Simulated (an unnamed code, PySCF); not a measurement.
This unnamed-code input computes a SVWN5/def2-TZVPD energy:

Unnamed-code input:
```yaml
crystal:
  periodic: [false, false, false]
  atoms:
    - {symbol: C, position_ang: [-0.00019564, 0.15550613, 0.00202606]}
    - {symbol: O, position_ang: [0.17957592, 1.34436533, 0.02150869]}
    - {symbol: O, position_ang: [-1.24075127, -0.39145260, -0.00806867]}
    - {symbol: H, position_ang: [-1.87281039, 0.34435362, 0.00369323]}
    - {symbol: C, position_ang: [1.06723178, -0.89990501, -0.01278463]}
    - {symbol: H, position_ang: [2.04521103, -0.42828240, -0.01861809]}
    - {symbol: H, position_ang: [0.96507153, -1.53966993, 0.86487500]}
    - {symbol: H, position_ang: [0.94971371, -1.53330981, -0.89291883]}
basis:
  gaussian:
    orbitals: def2-TZVPD
hamiltonian:
  xc: {name: SVWN5}
output: {forces: true}
```

Task: Write an input for the same energy in PySCF and say what it gives.

Result: 
```python
from pyscf import gto, scf, dft

mol = gto.M(
    atom='''
    C    -0.00019564    0.15550613    0.00202606
    O     0.17957592    1.34436533    0.02150869
    O    -1.24075127   -0.39145260   -0.00806867
    H    -1.87281039    0.34435362    0.00369323
    C     1.06723178   -0.89990501   -0.01278463
    H     2.04521103   -0.42828240   -0.01861809
    H     0.96507153   -1.53966993    0.86487500
    H     0.94971371   -1.53330981   -0.89291883
    ''',
    basis='def2-tzvpd',
    charge=0,
    spin=0,
    verbose=4,
)

mf = dft.RKS(mol, xc='svwn').density_fit(auxbasis='def2-universal-jkfit')
mf.grids.level = 3
mf.conv_tol = 1e-9
mf.max_cycle = 100
mf.max_memory = 1500
mf.kernel()
if not mf.converged:
    mf = mf.newton()
    mf.kernel(mf.make_rdm1())
mf.analyze()
```
It gives -227.39637 Eh, and the unnamed code -227.39630 Eh, a difference of 0.07 mEh, from the treatment of integrals and grids.
